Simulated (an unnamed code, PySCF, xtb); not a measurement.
Lewis adducts of In(H)3. All species are isolated molecules in the gas phase. One relaxed conformer stands for each flexible species; it need not be the lowest. Strings in code marks are SMILES.

Quantity: electronic binding energy of the ligand (relaxed singlet parts, no counterpoise or zero-point term), in kJ/mol. The restricted reference of [In(H)3(pyridine)] and `c1ccncc1` is unstable towards unrestricted orbitals.

Level 1: PBE0-D4/def2-TZVP // PBE0-D4/def2-SVP (PySCF)
Level 2: frozen-core MP2/def2-TZVPP // PBE0-D4/def2-SVP (unnamed code)
Level 3: HF/def2-TZVPP // PBE0-D4/def2-SVP (unnamed code)
Level 4: GFN2-xTB (xtb)

| species | level 1 | level 2 | level 3 | level 4 |
|---|---|---|---|---|
| CH3OH: [In(H)3(CH3OH)] | 59.4 | 64.7 | 46.2 | 92.6 |
| CH3CN: [In(H)3(CH3CN)] | 57.1 | 61.3 | 43.7 | 99.0 |
| S(CH3)2: [In(H)3(S(CH3)2)] | 74.4 | 76.5 | 40.49 | 93.3 |
| pyridine: [In(H)3(pyridine)] | 88.3 | 97.0 | 64.1 | 127.6 |
| NCH: [In(H)3(NCH)] | 44.9 | 49.9 | 32.75 | 84.3 |
| H2S: [In(H)3(H2S)] | 45.4 | 44.2 | 20.95 | 67.1 |
| O(CH3)2: [In(H)3(O(CH3)2)] | 60.5 | 69.9 | 44.7 | 97.3 |
| H2O: [In(H)3(H2O)] | 54.3 | 54.8 | 41.55 | 88.3 |
| NH3: [In(H)3(NH3)] | 85.6 | 87.1 | 68.3 | 98.7 |
